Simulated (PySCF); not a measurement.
How the method moves the adiabatic energies of losing or gaining an electron of cyclopentadiene

Structure: `C1=CCC=C1` (C5H6).

All levels share the PBE0-D3(BJ)/def2-SVP structures and the PBE0-D3(BJ)/def2-SVP thermal terms; only the single-point energies (PySCF) change. Values are adiabatic energies of losing or gaining an electron (0 K, eV).

Measured (NIST Chemistry WebBook): adiabatic ionisation energy 8.57 eV.

```csv
level,ionisation energy to the radical cation,time
HF/6-31G*,6.77,2.7 s
TPSS/6-31G* (grid 3),7.90,49 s
ωB97X-D3(BJ)/ma-def2-TZVP,8.32,–
ωB97X-D3(BJ)/pcseg-1,8.44,18 s
```

Times are wall times for all single points of a level on 1 thread of Arm Neoverse V1, a shared host; the dash marks the run that also made the structures. TPSS ran on a slower path of this set-up, which computes the density-fitting integrals anew in every SCF cycle while the other levels store them. So the times needn't show the usual order of cost, and those levels read slower than they are.

Hartree-Fock leaves out electron correlation, so its ionisation energies and electron affinities from energy differences come out too low, often by 1 eV or more.

The spread: 1.67 eV, from 6.77 to 8.44.
